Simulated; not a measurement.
CnHm: gap (eV) at several levels, gas phase, relaxed structures. Clusters are the lowest isomers that short searches found in that spin, judged at the geometry's level. HOMO and LUMO are taken over both spins. Singlets are spin-restricted. The structures are stationary points that may keep the symmetry of their start.

```tsv
species	state	geometry	PBE-D4/def2-TZVPD	r2SCAN-D4/def2-TZVPD	PBE0-D4/def2-SVP	PBE0-D4/def2-TZVP	PBE0-D4/def2-TZVPD
C2H2	singlet	PBE-D4/def2-TZVP	6.79	7.39	9.48	9.18	9.05
C3H2	singlet	r2SCAN-D4/def2-TZVP	3.24	3.88	5.78	5.82	5.79
C2H4	singlet	r2SCAN-D4/def2-TZVP	5.77	6.26	8.23	8.02	7.95
C3H5	doublet	PBE0-D4/def2-TZVP	1.50	2.60	4.02	3.91	3.88
C6H4	singlet	B3LYP-D4/def2-SVP	3.72	4.05	5.73	5.65	5.62
```

(1) Estimate the column for PBE-D4/def2-TZVP.

(1) C2H2 6.87; C3H2 3.24; C2H4 5.81; C3H5 1.52; C6H4 3.73.

Over the 5 species that have every level, the mean is 4.23 at PBE-D4/def2-TZVP, 4.21 at PBE-D4/def2-TZVPD, 4.84 at r2SCAN-D4/def2-TZVPD, 6.65 at PBE0-D4/def2-SVP, 6.52 at PBE0-D4/def2-TZVP, 6.46 at PBE0-D4/def2-TZVPD. Orbital gaps grow with the share of exact exchange and aren't one observable across functionals.

Run times: 72 timed runs behind this (inputs of 4 to 10 atoms) took 0.15 to 21 s of wall time each (median 1.7 s), on 2 to 4 threads of various AMD EPYC, Arm Neoverse and Intel Xeon processors. The hosts were shared with other jobs. The program was a development build.
